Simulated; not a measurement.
The input (input.yaml):

```yaml
crystal:
  periodic: [false, false, false]
  atoms:
    - { symbol: Si, position_ang: [0.0, 0.0, 0.0] }
    - { symbol: H, position_ang: [0.0, 0.0, 1.71] }
    - { symbol: H, position_ang: [1.3768, 0.0, -0.4862] }
    - { symbol: O, position_ang: [-0.7913, 1.3709, -0.5594] }
    - { symbol: H, position_ang: [-1.7491, 1.1401, -0.7818] }
    - { symbol: H, position_ang: [-0.6877, -1.1914, -0.4862] }
    - { symbol: Cl, position_ang: [0.0, 0.0, 3.38] }
magnetization:
  spin_polarized: true
  initial_magnetization: 1
basis:
  gaussian: { orbitals: def2-mTZVP }
hamiltonian:
  xc: b3lyp
relax:
  f_tol: 0.15
  max_steps: 25
  restrain:
    - { distance: [1, 6], at: 1.37, k: 30.0 }
    - { distance: [0, 1], at: 2.66, k: 30.0 }
```

Run as:

```bash
$ dft run input.yaml --threads 2 --pin off --max-ram 3072MiB --backend cpu --events-out ev --progress --plain --runs-dir out
```

Hardware: 2 threads of Intel(R) Xeon(R) Platinum 8259CL CPU @ 2.50GHz (Skylake/Cascade Lake), on a shared host.

Question: Roughly how long does this run take, and how much memory?

Answer: 19 s, with a peak of 0.21 GiB, for 8 ionic steps.
